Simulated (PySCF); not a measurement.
Isomers of C5H11N, one GFN2-xTB conformer each. Single-point energies are computed at PBE0/pcSseg-1 (PySCF, gas phase, no added dispersion term), electronic only.

Task: Rank them by PBE0/pcSseg-1 energy, lowest first (kJ/mol).
A. `[CH3:1]/[CH:2]=[CH:3]/[CH2:4][CH2:5][NH2:6]` with C2–C3–C4–C5 -118°, C3–C4–C5–N6 -179°, C4–C5–N6–H -59° and 59°
B. `[CH3:1][N:2]1[CH2:3][CH2:4][CH2:5][CH2:6]1` with C1–N2–C3–C4 -166°, N2–C3–C4–C5 20°, C3–C4–C5–C6 6°, C4–C5–C6–N2 -30° (N-methylpyrrolidine)

Result: B (0.0), A (38.5).

As drawn, the higher has an N–H bond and a C=C bond outside aromatic rings, which the lower lacks. GFN2-xTB itself gives, in the same order: 0.0, 121.1. Both levels put the same isomer lowest.

Task: Which frontier levels, dipoles and rotational constants go with these structures?

Result: 
```
   SMILES  HOMO (eV, PBE0/pcSseg-1)  LUMO (eV)  dipole (D)      A, B, C (MHz)
 CN1CCCC1                     -6.09       1.41        0.53   6713, 3182, 2368
C/C=C/CCN                     -6.50       0.70        1.36  15132, 1230, 1217
```

Run times: of two timed runs behind this (PBE0/pcSseg-1 NMR shielding; inputs of 17 atoms), the shorter needed 16 s of wall time and the longer 54 s, on one thread (processor not recorded).
